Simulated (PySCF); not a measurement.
These compounds are isomers of formula C$_{3}$H$_{8}$N$_{2}$.

A. SMILES C/C=N\NC
B. SMILES CC(C)=NN
C. `NNC1CC1`

Spectrum 1. 1H NMR (300 MHz, computed): δ 2.72 (br s, 2H), 2.13 (tt, J = 7.8, 4.3 Hz, 1H), 1.26 (br s, 1H), 0.46 (m, 2H), 0.11 (m, 2H). 13C{1H} NMR (computed): δ 40.7 (CH), 5.8 (CH2).

Spectrum 2. 1H NMR (300 MHz, computed): δ 6.22 (q, J = 5.9 Hz, 1H), 4.43 (br s, 1H), 3.28 (s, 3H), 1.61 (d, J = 5.9 Hz, 3H). 13C{1H} NMR (computed): δ 126.6 (CH), 41.1 (CH3), 12.2 (CH3).

Spectrum 3. 1H NMR (300 MHz, computed): δ 4.90 (br s, 2H), 1.97 (s, 3H), 1.64 (s, 3H). 13C{1H} NMR (computed): δ 138.4 (C), 29.6 (CH3), 13.8 (CH3).

- geometry from GFN2-xTB
- shielding tensors at PBE0/pcSseg-1 (GIAO)
- spin–spin couplings from B3LYP/pcJ-1 (spin–dipole term left out of most H,H and C,H couplings)
- code: PySCF 2.14
- one computed conformer, averaged over atoms made equivalent by symmetry, fast rotation or ring inversion, non-relativistic Hamiltonian, gas phase

δ = σ(ref) − σ, references computed at the same level: 1H (σ = 31.72 ppm), 13C (σ = 186.93 ppm) vs TMS. Multiplet labels drop J under 1 Hz and among equivalent protons, and merge close values. Unscaled 3J(H,H) run several per cent high. Shifts are as computed. Against solution values, carbons near 30 ppm lie about +3 ppm off and those near 130 ppm about +5 ppm. Of 1211 compounds with measured shifts, 218 miss one by over three times the rms of a fit or turn the order of signals round; such compounds aren't used in these exercises. OH and NH positions are gas-phase values without hydrogen bonding to other molecules.

Match each spectrum to its structure.

## Answers

1–C, 2–A, 3–B.

- Spectrum 1 (C): 2 13C signals; δC 40.7 is a three-membered-ring carbon; δC 5.8 is a three-membered-ring carbon.
- Spectrum 2 (A): 3 13C signals; δC 41.1 is a methyl carbon bonded to N; δC 12.2 is a methyl carbon.
- Spectrum 3 (B): 3 13C signals; δC 29.6 is a methyl carbon; δC 13.8 is a methyl carbon.

Wall-clock times with 13 atoms in the input: PBE0/pcSseg-1 NMR shielding (3 runs), 7.6 to 37 s each; B3LYP/pcJ-1 indirect spin-spin coupling (3 runs), 23 to 66 s each. They ran on one thread of Arm Neoverse V2 (where recorded). Each time covers all that its run computed. Some hosts were shared with other jobs.
